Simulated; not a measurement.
Starting geometry of a relaxation: CH2 (intended: SMILES [CH2]), all coordinates scaled by 0.88.

```xyz
3

C      0.0028     0.2375     0.0170
H     -0.8649    -0.1092     0.0056
H      0.8620    -0.1283    -0.0226
```
Charge 0, spin multiplicity 3.

Method: PBE/cc-pVDZ, unrestricted.

After 6 energy evaluations the energy has fallen by 29.2 kcal/mol and the intended bonds are there. The end point (C2v): minimum.

Final geometry:
```xyz
3

C      0.0034     0.2806     0.0201
H     -1.0149    -0.1291     0.0065
H      1.0114    -0.1515    -0.0266
```

At the end point <S²> = 2.01. The multiplicity was held at 3; other spin states were not compared, but the triplet is the known ground state of CH2. Bonds are judged by distance (1.2 times the sum of covalent radii, 1.32 for bridging hydrogen, 1.5 where pieces are held stiffly; atoms across a flat four-ring of two O, N, S or halogen bridges, and doubly bridged s-block atoms, are not joined).
